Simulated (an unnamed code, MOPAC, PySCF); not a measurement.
Molecule: HOF2 (charge +1, singlet). SMILES: F[OH+]F
Geometry from a B3LYP-D3(BJ)/def2-TZVP (unnamed code) optimisation:
```
O
H 1 1.0167
F 1 1.3894 2 102.86
F 1 1.3894 2 102.86 3 111.25
```
Charge +1, spin multiplicity 1.

Unscaled harmonic wavenumbers (cm⁻¹) in rising order, each level at the stationary point that it reaches from this structure (no distance between atoms moves by over 0.3 Å); the order of modes can differ between levels, and a negative number is imaginary. B3LYP-D3(BJ)/def2-TZVP (PySCF, at the structure above): 464, 885, 963, 1125, 1329, 3195.

PM7 (MOPAC): 353, 940, 970, 1176, 1227, 2553. Zero-point energy 10.3 against 11.4 kcal/mol; where all levels lie over 400 cm⁻¹, the wavenumbers are on average 0.967 times those of B3LYP-D3(BJ)/def2-TZVP.

B3LYP/6-31G* (unnamed code): 447, 887, 961, 1134, 1334, 3196. Zero-point energy 11.4 against 11.4 kcal/mol; where all levels lie over 400 cm⁻¹, the wavenumbers are on average 1.003 times those of B3LYP-D3(BJ)/def2-TZVP.
